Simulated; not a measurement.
A nudged elastic band was laid between two geometries of CH6AlN (9 atoms, charge 0, multiplicity 1).

These are results of an electronic-structure code, RKS PBE0-D4/def2-TZVP, not measurements.

* movable images: 7
* climbing image: yes
* spring: 5.0 eV/Å²
* optimiser: quadratic models (default)
* start path: through a guess of the saddle point
* force threshold: 0.05 eV/Å
* iteration limit: 60
* end points: relaxed

First end point:

```xyz
9
Properties=species:S:1:pos:R:3
Al 0.454 -0.111 -0.074
N 0.781 0.137 1.649
H 0.083 0.321 2.351
H 1.695 0.104 2.070
H 1.714 -0.391 -0.999
C -1.376 -0.024 -0.740
H -1.691 -0.993 -1.140
H -2.093 0.262 0.035
H -1.466 0.694 -1.560
```

Last end point:

```xyz
9
Properties=species:S:1:pos:R:3
Al 0.511 0.659 -1.056
N 1.008 -0.017 1.019
H 0.468 0.518 1.695
H 0.760 -0.994 1.145
H 1.990 0.094 1.244
C -1.370 0.032 -0.675
H -1.409 -1.042 -0.439
H -1.815 0.560 0.182
H -2.044 0.190 -1.524
```

What changes between the two ends?

Bonds broken: Al1–H5. Bonds formed: N2–H5.

Give the energies along the band, and the barrier.

It converged. The highest image is number 2 of 0 to 8, 3.00 eV above the first end and 1.49 eV above the last; the last end lies 1.51 eV above the first. The profile has 2 maxima (images 2, 5) with wells between them (image 3): this band takes more than one step, which may be the mechanism or a detour left from its start path. Neighbouring images differ by up to 2.5 eV, so the band resolves the path poorly. A vibrational analysis at the climbing image gives one clearly imaginary mode, 1450i cm⁻¹: a first-order saddle point. The orbitals stay closed-shell, which can raise the energy where a bond breaks towards radicals; this wasn't checked here.

| image | path coordinate (Å) | energy (eV) | Al1–H5 (Å) | N2–H5 (Å) |
| --- | --- | --- | --- | --- |
| 0 | 0.00 | 0.00 | 1.59 | 2.86 |
| 1 | 1.12 | 0.50 | 1.56 | 2.46 |
| 2 | 2.24 | 3.00 | 1.71 | 1.45 |
| 3 | 3.36 | 1.52 | 2.68 | 1.02 |
| 4 | 4.48 | 1.67 | 2.79 | 1.01 |
| 5 | 5.60 | 2.02 | 2.90 | 1.01 |
| 6 | 6.72 | 1.88 | 2.84 | 1.01 |
| 7 | 7.85 | 1.51 | 2.77 | 1.01 |
| 8 | 8.97 | 1.51 | 2.79 | 1.01 |

What is the geometry of the highest image?


```xyz
9
Properties=species:S:1:pos:R:3
Al 0.456 0.448 -0.491
N 0.868 0.036 1.326
H 0.363 -0.504 2.033
H 1.633 0.533 1.769
H 1.719 -0.435 0.256
C -1.449 0.054 -0.793
H -1.605 -1.028 -0.703
H -2.068 0.540 -0.031
H -1.818 0.356 -1.776
```

Time of the run: 3.1 min on 4 threads of Arm Neoverse V2 (shared host), peak memory 0.24 GiB.
